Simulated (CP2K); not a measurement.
**C3H2O (SMILES C#CC=O) at PBE0/TZV2P-MOLOPT-PBE0-GTH (core potential)**

What is the energy change on altering one bond length of C3H2O at PBE0/TZV2P-MOLOPT-PBE0-GTH (core potential)? 

The results are computed with CP2K 2026.2.

1 further run of the same task is left out (set aside as unsound or not needed).

## 1. The system as given

C3H2O: 6 atoms, total charge 0, spin state singlet. SMILES: `C#CC=O`. Geometry: relaxed at PBE0-D4/def2-TZVP.

Bond lengths: C1–C2 1.202 Å, C2–C3 1.444 Å, C3–O4 1.202 Å, C1–H5 1.066 Å, C3–H6 1.106 Å. Angles: C1–C2–C3 177.4°, C2–C3–O4 123.9°, C2–C1–H5 178.9°, C2–C3–H6 114.4°, O4–C3–H6 121.7°.

## 2. A single-point energy at PBE0/TZV2P-MOLOPT-PBE0-GTH (core potential)

job.inp reads:

```
&GLOBAL
  PROJECT_NAME job
  RUN_TYPE ENERGY
  PRINT_LEVEL MEDIUM
&END GLOBAL

&FORCE_EVAL
  METHOD Quickstep
  &DFT
    BASIS_SET_FILE_NAME BASIS_MOLOPT_UZH
    BASIS_SET_FILE_NAME BASIS_ADMM_UZH
    POTENTIAL_FILE_NAME POTENTIAL_UZH
    ! Quickstep
    &QS
      METHOD GPW
      EPS_DEFAULT 1.0E-10
    &END QS
    &MGRID
      CUTOFF 400
      REL_CUTOFF 50
      NGRIDS 4
    &END MGRID
    ! cluster boundary conditions
    &POISSON
      PERIODIC NONE
      POISSON_SOLVER MULTIPOLE
    &END POISSON
    &SCF
      SCF_GUESS ATOMIC
      EPS_SCF 1.0E-06
      MAX_SCF 80
      ADDED_MOS 10
      &DIAGONALIZATION
        ALGORITHM STANDARD
      &END DIAGONALIZATION
      &MIXING
        METHOD DIRECT_P_MIXING
        ALPHA 0.4
      &END MIXING
    &END SCF
    ! functional
    &XC
      &XC_FUNCTIONAL
        &PBE
          SCALE_X 0.75
          SCALE_C 1.0
        &END PBE
      &END XC_FUNCTIONAL
      &HF
        FRACTION 0.25
        &SCREENING
          EPS_SCHWARZ 1.0E-09
        &END SCREENING
        &MEMORY
          MAX_MEMORY 1050
        &END MEMORY
      &END HF
    &END XC
    &AUXILIARY_DENSITY_MATRIX_METHOD
      ADMM_TYPE ADMMS
      EXCH_CORRECTION_FUNC PBEX
    &END AUXILIARY_DENSITY_MATRIX_METHOD
    &PRINT
      &MOMENTS
        PERIODIC F
        REFERENCE COM
        MAX_MOMENT 1
      &END MOMENTS
      &MO ON
        ENERGIES T
        OCCUPATION_NUMBERS T
        NDIGITS 6
        &EACH
          QS_SCF 0
        &END EACH
        ADD_LAST NUMERIC
      &END MO
      &HIRSHFELD OFF
      &END HIRSHFELD
    &END PRINT
  &END DFT
  &SUBSYS
    ! box in angstrom
    &CELL
      ABC 8.8 10.7 10.1
      PERIODIC NONE
    &END CELL
    &COORD
      UNIT bohr
      C     -0.6842698     2.0187944    -1.9498194
      C     -0.1817917     0.3885277    -0.4508887
      C      0.5155173    -1.5021433     1.3878149
      O     -0.6030116    -3.4580098     1.6807224
      H     -1.1589690     3.4438369    -3.2909580
      H      2.1920823    -1.0123263     2.5360125
    &END COORD
    &TOPOLOGY
      &CENTER_COORDINATES
      &END CENTER_COORDINATES
    &END TOPOLOGY
    &KIND C
      BASIS_SET ORB TZV2P-MOLOPT-PBE0-GTH-q4
      BASIS_SET AUX_FIT admm-tzp-q4
      POTENTIAL GTH-PBE0-q4
    &END KIND
    &KIND O
      BASIS_SET ORB TZV2P-MOLOPT-PBE0-GTH-q6
      BASIS_SET AUX_FIT admm-tzp-q6
      POTENTIAL GTH-PBE0-q6
    &END KIND
    &KIND H
      BASIS_SET ORB TZV2P-MOLOPT-PBE0-GTH-q1
      BASIS_SET AUX_FIT admm-tzp-q1
      POTENTIAL GTH-PBE0-q1
    &END KIND
  &END SUBSYS
&END FORCE_EVAL
```

Run with:

```
$ OMP_NUM_THREADS=1 cp2k.psmp -i job.inp > job.out 2>&1
```

Output:

```text
CP2K| version string:                                       CP2K version 2026.2
[...]
 GLOBAL| Method name                                                        CP2K
[...]
 GLOBAL| Run type                                                         ENERGY
[...]
 DFT| Spin restricted Kohn-Sham (RKS) calculation                            RKS
 DFT| Multiplicity                                                             1
[...]
 DFT| Charge                                                                   0
[...]
 FUNCTIONAL| PBE:
 QS| Method:                                                                 GPW
[...]
 QS| Density cutoff [a.u.]:                                                200.0
[...]
 QS| Relative density cutoff [a.u.]:                                        25.0
[...]
                             - Atoms:                                          6
[...]
                             - Spherical basis functions:                    144
[...]
 Number of electrons:                                                         20
[...]
     1 P_Mix/Diag. 0.40E+00    3.2     1.44193627       -31.9485269193 -3.19E+01
[...]
    18 DIIS/Diag.  0.71E-06    2.3     0.00000044       -34.1521283623 -8.17E-13
  *** SCF run converged in    18 steps ***
[...]
  Overlap energy of the core charge distribution:               0.00001821900489
  Self energy of the core charge distribution:                -83.78463268484379
  Core Hamiltonian energy:                                     25.00016633538658
  Hartree energy:                                              33.89925434756753
  Exchange-correlation energy:                                 -7.14819580405836
  Hartree-Fock Exchange energy:                                -2.11873877531118
  Total energy:                                               -34.15212836225432
[...]
                     Mulliken Population Analysis
 #  Atom  Element  Kind  Atomic population                           Net charge
       1     C        1          4.060472                             -0.060472
       2     C        1          3.971935                              0.028065
       3     C        1          3.954299                              0.045701
       4     O        2          6.187100                             -0.187100
       5     H        3          0.894737                              0.105263
       6     H        3          0.931456                              0.068544
 # Total charge                             20.000000                  0.000000
[...]
  Dipole moment [Debye]
    X=  0.1005584E+01 Y=  0.2648689E+01 Z= -0.8486021E+00  Total=      2.9575124
 ENERGY| Total FORCE_EVAL ( QS ) energy [hartree]            -34.152128362254324
[...]
```

Run time: 44 s. Hardware: 1 thread of Arm Neoverse V1, shared host; peak memory 0.91 GiB.

## 3. The distorted shape, same level

calc.inp reads:

```
&FORCE_EVAL
  METHOD Quickstep
  &DFT
    BASIS_SET_FILE_NAME BASIS_MOLOPT_UZH
    BASIS_SET_FILE_NAME BASIS_ADMM_UZH
    POTENTIAL_FILE_NAME POTENTIAL_UZH
    CHARGE 0
    MULTIPLICITY 1
    ! Quickstep
    &QS
      METHOD GPW
      EPS_DEFAULT 1.0E-10
    &END QS
    &MGRID
      CUTOFF 400
      REL_CUTOFF 50
      NGRIDS 4
    &END MGRID
    &POISSON
      PERIODIC NONE
      POISSON_SOLVER MULTIPOLE
    &END POISSON
    ! SCF settings
    &SCF
      SCF_GUESS ATOMIC
      EPS_SCF 1.0E-06
      MAX_SCF 50
      &OT ON
        MINIMIZER CG
        PRECONDITIONER FULL_ALL
      &END OT
      &OUTER_SCF
        EPS_SCF 1.0E-06
        MAX_SCF 5
      &END OUTER_SCF
    &END SCF
    ! exchange and correlation
    &XC
      &XC_FUNCTIONAL
        &PBE
          SCALE_X 0.75
          SCALE_C 1.0
        &END PBE
      &END XC_FUNCTIONAL
      &HF
        FRACTION 0.25
        &SCREENING
          EPS_SCHWARZ 1.0E-09
          SCREEN_ON_INITIAL_P F
        &END SCREENING
        &INTERACTION_POTENTIAL
          POTENTIAL_TYPE COULOMB
        &END INTERACTION_POTENTIAL
        &MEMORY
          MAX_MEMORY 1050
        &END MEMORY
      &END HF
    &END XC
    &AUXILIARY_DENSITY_MATRIX_METHOD
      ADMM_TYPE ADMMS
      EXCH_CORRECTION_FUNC PBEX
    &END AUXILIARY_DENSITY_MATRIX_METHOD
    &PRINT
      &MOMENTS
        PERIODIC F
        REFERENCE COM
        MAX_MOMENT 1
      &END MOMENTS
      &MO_CUBES
        NLUMO 1
        NHOMO -1
        WRITE_CUBE F
      &END MO_CUBES
      &HIRSHFELD OFF
      &END HIRSHFELD
    &END PRINT
  &END DFT
  ! structure
  &SUBSYS
    ! vacuum box
    &CELL
      ABC [angstrom] 9.2 11.9 10.1
      PERIODIC NONE
    &END CELL
    &COORD
      C      0.348168     2.310279    -1.217797
      C      0.614068     1.447579    -0.424597
      C      0.983068     0.447079     0.548403
      O     -0.319100    -1.829900     0.889400
      H      0.096968     3.064379    -1.927497
      H      1.870268     0.706279     1.156003
    &END COORD
    &TOPOLOGY
      &CENTER_COORDINATES
      &END CENTER_COORDINATES
    &END TOPOLOGY
    &KIND C
      BASIS_SET ORB TZV2P-MOLOPT-PBE0-GTH-q4
      BASIS_SET AUX_FIT admm-tzp-q4
      POTENTIAL GTH-PBE0-q4
    &END KIND
    &KIND O
      BASIS_SET ORB TZV2P-MOLOPT-PBE0-GTH-q6
      BASIS_SET AUX_FIT admm-tzp-q6
      POTENTIAL GTH-PBE0-q6
    &END KIND
    &KIND H
      BASIS_SET ORB TZV2P-MOLOPT-PBE0-GTH-q1
      BASIS_SET AUX_FIT admm-tzp-q1
      POTENTIAL GTH-PBE0-q1
    &END KIND
  &END SUBSYS
&END FORCE_EVAL

&GLOBAL
  PROJECT_NAME calc
  RUN_TYPE ENERGY
  PRINT_LEVEL MEDIUM
&END GLOBAL
```

Run with:

```
$ OMP_NUM_THREADS=1 cp2k.psmp -i calc.inp > calc.out 2>&1
```

Output, cut to the lines that bear on the results:

```text
CP2K| version string:                                       CP2K version 2026.2
[...]
 GLOBAL| Method name                                                        CP2K
[...]
 GLOBAL| Run type                                                         ENERGY
[...]
 DFT| Spin restricted Kohn-Sham (RKS) calculation                            RKS
 DFT| Multiplicity                                                             1
[...]
 DFT| Charge                                                                   0
[...]
 FUNCTIONAL| PBE:
 QS| Method:                                                                 GPW
[...]
 QS| Density cutoff [a.u.]:                                                200.0
[...]
 QS| Relative density cutoff [a.u.]:                                        25.0
[...]
                             - Atoms:                                          6
[...]
                             - Spherical basis functions:                    144
[...]
 Number of electrons:                                                         20
[...]
     1 OT CG       0.15E+00    3.8     0.15562530       -31.9807639849 -3.20E+01
[...]
     7 OT CG       0.19E+00    3.0     0.00000073       -33.8111993977 -3.64E-10
  *** SCF run converged in     7 steps ***
[...]
  Overlap energy of the core charge distribution:               0.00001754239345
  Self energy of the core charge distribution:                -83.78463268484379
  Core Hamiltonian energy:                                     24.16839553302798
  Hartree energy:                                              34.74270327854816
  Exchange-correlation energy:                                 -6.90240843780659
  Hartree-Fock Exchange energy:                                -2.03527462899472
  Total energy:                                               -33.81119939767549
[...]
                     Mulliken Population Analysis
 #  Atom  Element  Kind  Atomic population                           Net charge
       1     C        1          3.997448                              0.002552
       2     C        1          3.908498                              0.091502
       3     C        1          4.056372                             -0.056372
[...]
  Dipole moment [Debye]
    X=  0.2115666E+01 Y=  0.5994593E+01 Z= -0.2074009E+01  Total=      6.6867553
[...]
 HOMO - LUMO gap [eV] :    2.445668
 ENERGY| Total FORCE_EVAL ( QS ) energy [hartree]            -33.811199397675495
[...]
```

Wall time 4.5 min (1 thread of Arm Neoverse V1, shared host); peak memory 1 GiB.

## 4. Outcome

At PBE0/TZV2P-MOLOPT-PBE0-GTH (core potential):

| quantity | value |
| --- | --- |
| first shape: total energy | -34.15213 Eh |
| first shape: dipole moment | 2.96 D |
| first shape: HOMO energy | -8.13 eV |
| first shape: LUMO energy | -2.20 eV |
| first shape: HOMO–LUMO gap | 5.93 eV |
| distorted shape: total energy | -33.81120 Eh |
| distorted shape: dipole moment | 6.69 D |
| distorted shape: HOMO energy | -7.33 eV |
| distorted shape: LUMO energy | -4.88 eV |
| distorted shape: HOMO–LUMO gap | 2.45 eV |
| energy change with the C3–O4 bond stretched from 1.202 to 2.645 Å | 9.277 eV |

In words: One bond (distorted shape) is far stretched, which a spin-restricted single reference describes badly; a broken-symmetry solution may lie lower. With the C3–O4 bond stretched from 1.202 to 2.645 Å the energy rises by 9.28 eV (214 kcal/mol). A restricted reference can't describe the breaking bond well at this length.
